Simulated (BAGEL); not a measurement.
# B3LYP/6-31G(d) (density fitting with cc-pvqz-jkfit, spherical functions) run of C5H10O (pentanal)

What is the energy change on altering one bond length of C5H10O (pentanal) at B3LYP/6-31G* (density fitting with cc-pvqz-jkfit, spherical functions)? 

The results are computed with BAGEL 1.2.2.

### 1 The structure to begin with

The species is C5H10O (16 atoms), meant as a singlet with charge 0. As SMILES, `CCCCC=O`. The coordinates come from a PBE0-D4/def2-TZVP relaxation. This is one conformer, not always the lowest.

Bond lengths: C1–C2 1.520 Å, C2–C3 1.525 Å, C3–C4 1.518 Å, C4–C5 1.499 Å, C5–O6 1.201 Å, C1–H7 1.094 Å, C1–H8 1.092 Å, C1–H9 1.093 Å, C2–H10 1.093 Å, C2–H11 1.095 Å, C3–H12 1.095 Å, C3–H13 1.093 Å, C4–H14 1.099 Å, C4–H15 1.097 Å, C5–H16 1.113 Å. Some angles: C1–C2–C3 114.1°, C2–C3–C4 114.5°, C3–C4–C5 115.2°, C4–C5–O6 125.2°, C1–C2–H10 110.1°, C1–C2–H11 109.0°, C3–C2–H10 109.2°, C3–C2–H11 108.1°, C2–C1–H7 111.2°, C2–C1–H8 111.0°.

### 2 The energy at B3LYP/6-31G(d) (density fitting with cc-pvqz-jkfit, spherical functions)

Contents of input.json:

```json
{ "bagel": [

{
  "title": "molecule",
  "basis": "6-31gs.json",
  "df_basis": "cc-pvqz-jkfit",
  "angstrom": true,
  "geometry": [
    { "atom": "C", "xyz": [   -1.124700,   -0.321870,    1.564460 ] },
    { "atom": "C", "xyz": [    0.261400,    0.177520,    1.190280 ] },
    { "atom": "C", "xyz": [    0.869950,   -0.524240,   -0.019420 ] },
    { "atom": "C", "xyz": [    0.124010,   -0.294720,   -1.321710 ] },
    { "atom": "C", "xyz": [    0.242330,    1.087510,   -1.889240 ] },
    { "atom": "O", "xyz": [    0.939170,    1.960320,   -1.448390 ] },
    { "atom": "H", "xyz": [   -1.121320,   -1.400540,    1.748310 ] },
    { "atom": "H", "xyz": [   -1.485780,    0.166980,    2.471920 ] },
    { "atom": "H", "xyz": [   -1.860480,   -0.123360,    0.780740 ] },
    { "atom": "H", "xyz": [    0.235710,    1.255070,    1.006640 ] },
    { "atom": "H", "xyz": [    0.933960,    0.031990,    2.041470 ] },
    { "atom": "H", "xyz": [    0.913590,   -1.601520,    0.174010 ] },
    { "atom": "H", "xyz": [    1.901390,   -0.184560,   -0.147520 ] },
    { "atom": "H", "xyz": [    0.485450,   -0.969610,   -2.110640 ] },
    { "atom": "H", "xyz": [   -0.945270,   -0.526050,   -1.239270 ] },
    { "atom": "H", "xyz": [   -0.369410,    1.267120,   -2.801660 ] }
  ]
},
{
  "title": "ks",
  "xc_func": "b3lyp"
},
{
  "title": "print",
  "file": "orbitals.molden",
  "orbitals": true
}

]}
```

The basis set 6-31G* is read from a file made from the Basis Set Exchange's data (not shown).

Started as:

```
$ BAGEL_NUM_THREADS=1 BAGEL input.json > input.out
```

The log of the run:

```text
* using 1 threads per process

  ===============================================================
  ===============================================================

  *** Geometry ***

  { "atom" : "C", "xyz" : [     -2.125375,     -0.608246,      2.956401 ] },
  { "atom" : "C", "xyz" : [      0.493974,      0.335464,      2.249303 ] },
  { "atom" : "C", "xyz" : [      1.643967,     -0.990670,     -0.036698 ] },
  { "atom" : "C", "xyz" : [      0.234345,     -0.556940,     -2.497670 ] },
  { "atom" : "C", "xyz" : [      0.457937,      2.055096,     -3.570146 ] },
  { "atom" : "O", "xyz" : [      1.774774,      3.704468,     -2.737060 ] },
  { "atom" : "H", "xyz" : [     -2.118988,     -2.646637,      3.303827 ] },
  { "atom" : "H", "xyz" : [     -2.807717,      0.315546,      4.671252 ] },
  { "atom" : "H", "xyz" : [     -3.515798,     -0.233117,      1.475385 ] },
  { "atom" : "H", "xyz" : [      0.445427,      2.371739,      1.902274 ] },
  { "atom" : "H", "xyz" : [      1.764929,      0.060452,      3.857819 ] },
  { "atom" : "H", "xyz" : [      1.726435,     -3.026434,      0.328831 ] },
  { "atom" : "H", "xyz" : [      3.593106,     -0.348768,     -0.278772 ] },
  { "atom" : "H", "xyz" : [      0.917368,     -1.832297,     -3.988532 ] },
  { "atom" : "H", "xyz" : [     -1.786301,     -0.994090,     -2.341881 ] },
  { "atom" : "H", "xyz" : [     -0.698084,      2.394510,     -5.294370 ] },

  Number of auxiliary basis functions:     1146

  Since a DF basis is specified, we compute 2- and 3-index integrals:
    o Being stored without compression. Storage requirement is 0.099 GB

  Number of basis functions:      104
  Number of electrons      :       48

    * METHOD: MOLECULE                             2.00

  *** Kohn-Sham DFT ***

    * Removing 34739 points whose weight is below 1.00e-10
    * Grid points: 203757

  === Nuclear Repulsion ===
   239.9449567840

       - DIIS with orbital gradients will be used.

  === KS iteration (b3lyp / 6-31gs.json) ===
      0       -216.06102903          0.14622508           1.04
      1       -118.27062313          0.16701234           1.02
      2       -121.04552585          0.18596911           1.02
      3       -216.39108234          0.19816012           1.00
      4       -253.71813223          0.08275182           1.01
      5       -258.91998196          0.09210272           1.00
      6       -271.42526118          0.02059637           1.01
      7       -270.95453797          0.03338881           1.01
      8       -271.74351299          0.00566379           1.01
      9       -271.76352939          0.00156671           1.02
     10       -271.76511661          0.00041157           1.01
     11       -271.76523027          0.00010040           1.01
     12       -271.76523807          0.00002793           1.02
     13       -271.76523864          0.00000412           1.03
     14       -271.76523865          0.00000188           1.02
     15       -271.76523865          0.00000076           1.03
     16       -271.76523865          0.00000016           1.04
     17       -271.76523865          0.00000008           1.05
     18       -271.76523865          0.00000003           1.05
     19       -271.76523865          0.00000001           1.04
     20       -271.76523865          0.00000001           1.04
    * SCF iteration converged.

    * Permanent dipole moment:
           (    0.447036,     0.794387,     0.167321) a.u.

    * METHOD: KS                                  23.50

    * METHOD: PRINT                                0.03

  ===============================================================
```

It took 26 s on 1 thread of Arm Neoverse V1, shared host; peak memory 0.96 GiB.

### 3 The distorted shape at the same level

Contents of job.json:

```json
{ "bagel" : [

{
  "title" : "molecule",
  "basis" : "6-31gs.json",
  "df_basis" : "cc-pvqz-jkfit",
  "angstrom" : "true",
  "geometry" : [
    { "atom" : "C", "xyz" : [   -1.854962,    0.520244,    3.016103 ] },
    { "atom" : "C", "xyz" : [   -0.468862,    1.019634,    2.641923 ] },
    { "atom" : "C", "xyz" : [    0.869950,   -0.524240,   -0.019420 ] },
    { "atom" : "C", "xyz" : [    0.124010,   -0.294720,   -1.321710 ] },
    { "atom" : "C", "xyz" : [    0.242330,    1.087510,   -1.889240 ] },
    { "atom" : "O", "xyz" : [    0.939170,    1.960320,   -1.448390 ] },
    { "atom" : "H", "xyz" : [   -1.851582,   -0.558426,    3.199953 ] },
    { "atom" : "H", "xyz" : [   -2.216042,    1.009094,    3.923563 ] },
    { "atom" : "H", "xyz" : [   -2.590742,    0.718754,    2.232383 ] },
    { "atom" : "H", "xyz" : [   -0.494552,    2.097184,    2.458283 ] },
    { "atom" : "H", "xyz" : [    0.203698,    0.874104,    3.493113 ] },
    { "atom" : "H", "xyz" : [    0.913590,   -1.601520,    0.174010 ] },
    { "atom" : "H", "xyz" : [    1.901390,   -0.184560,   -0.147520 ] },
    { "atom" : "H", "xyz" : [    0.485450,   -0.969610,   -2.110640 ] },
    { "atom" : "H", "xyz" : [   -0.945270,   -0.526050,   -1.239270 ] },
    { "atom" : "H", "xyz" : [   -0.369410,    1.267120,   -2.801660 ] }
  ]
},
{ "title" : "ks", "xc_func" : "b3lyp" },
{ "title" : "print", "file" : "orbitals.molden", "orbitals" : "true" }

]}
```

The basis set 6-31G* is read from a file made from the Basis Set Exchange's data (not shown).

Started as:

```
$ BAGEL_NUM_THREADS=1 BAGEL job.json > job.out
```

The log of the run:

```text
* using 1 threads per process

  ===============================================================
  ===============================================================

  *** Geometry ***

  { "atom" : "C", "xyz" : [     -3.505370,      0.983119,      5.699609 ] },
  { "atom" : "C", "xyz" : [     -0.886021,      1.926829,      4.992511 ] },
  { "atom" : "C", "xyz" : [      1.643967,     -0.990670,     -0.036698 ] },
  { "atom" : "C", "xyz" : [      0.234345,     -0.556940,     -2.497670 ] },
  { "atom" : "C", "xyz" : [      0.457937,      2.055096,     -3.570146 ] },
  { "atom" : "O", "xyz" : [      1.774774,      3.704468,     -2.737060 ] },
  { "atom" : "H", "xyz" : [     -3.498983,     -1.055272,      6.047035 ] },
  { "atom" : "H", "xyz" : [     -4.187712,      1.906911,      7.414460 ] },
  { "atom" : "H", "xyz" : [     -4.895793,      1.358248,      4.218592 ] },
  { "atom" : "H", "xyz" : [     -0.934568,      3.963103,      4.645482 ] },
  { "atom" : "H", "xyz" : [      0.384933,      1.651817,      6.601027 ] },
  { "atom" : "H", "xyz" : [      1.726435,     -3.026434,      0.328831 ] },
  { "atom" : "H", "xyz" : [      3.593106,     -0.348768,     -0.278772 ] },
  { "atom" : "H", "xyz" : [      0.917368,     -1.832297,     -3.988532 ] },
  { "atom" : "H", "xyz" : [     -1.786301,     -0.994090,     -2.341881 ] },
  { "atom" : "H", "xyz" : [     -0.698084,      2.394510,     -5.294370 ] },

  Number of auxiliary basis functions:     1146

  Since a DF basis is specified, we compute 2- and 3-index integrals:
    o Being stored without compression. Storage requirement is 0.099 GB

  Number of basis functions:      104
  Number of electrons      :       48

    * METHOD: MOLECULE                             2.02

  *** Kohn-Sham DFT ***

    * Removing 31106 points whose weight is below 1.00e-10
    * Grid points: 207390

  === Nuclear Repulsion ===
   207.5213735880

       - DIIS with orbital gradients will be used.

  === KS iteration (b3lyp / 6-31gs.json) ===
      0       -195.84690487          0.13101371           1.08
      1       -101.53300577          0.12730093           1.10
      2        -72.20537559          0.18434275           1.08
      3       -215.14526781          0.09706430           1.06
      4       -256.82577412          0.09590798           1.07
      5       -268.71014557          0.04952884           1.03
      6       -269.44808823          0.03747059           1.06
      7       -269.94679247          0.03100460           1.05
      8       -271.40306713          0.01144392           1.07
      9       -271.22916851          0.01539586           1.10
     10       -271.52937680          0.00604342           1.08
     11       -271.55879565          0.00311043           1.08
     12       -271.56281427          0.00250411           1.08
     13       -271.56528708          0.00198639           1.07
     14       -271.56771568          0.00128427           1.11
     15       -271.56912236          0.00047938           1.12
     16       -271.56934992          0.00015325           1.10
     17       -271.56936848          0.00006523           1.14
     18       -271.56937144          0.00002108           1.14
     19       -271.56937171          0.00001222           1.14
     20       -271.56937183          0.00000116           1.16
     21       -271.56937183          0.00000067           1.15
     22       -271.56937183          0.00000078           1.17
     23       -271.56937183          0.00000013           1.16
     24       -271.56937183          0.00000009           1.15
     25       -271.56937183          0.00000001           1.16
     26       -271.56937183          0.00000001           1.15
     27       -271.56937183          0.00000000           1.17
    * SCF iteration converged.

    * Permanent dipole moment:
           (    0.683113,     0.749712,    -0.000622) a.u.

    * METHOD: KS                                  32.94

    * METHOD: PRINT                                0.03

  ===============================================================
```

It took 35 s on 1 thread of Arm Neoverse V1, shared host; peak memory 0.98 GiB.

### 4 Outcome

Level: B3LYP/6-31G* (density fitting with cc-pvqz-jkfit, spherical functions).

```
                                                         quantity          value
                                        first shape: total energy  -271.76524 Eh
                                       first shape: dipole moment         2.36 D
                                         first shape: HOMO energy       -6.84 eV
                                         first shape: LUMO energy       -0.43 eV
                                       first shape: HOMO–LUMO gap        6.40 eV
                                    distorted shape: total energy  -271.56937 Eh
                                   distorted shape: dipole moment         2.58 D
                                     distorted shape: HOMO energy       -5.31 eV
                                     distorted shape: LUMO energy       -3.08 eV
                                   distorted shape: HOMO–LUMO gap        2.23 eV
energy change with the C2–C3 bond stretched from 1.525 to 3.355 Å       5.330 eV
```

One bond (distorted shape) is far stretched, which a spin-restricted single reference describes badly; a broken-symmetry solution may lie lower. With the C2–C3 bond stretched from 1.525 to 3.355 Å the energy rises by 5.33 eV (514 kJ/mol). The first shape isn't relaxed at this level, so the change isn't measured from a minimum. A restricted reference can't describe the breaking bond well at this length.
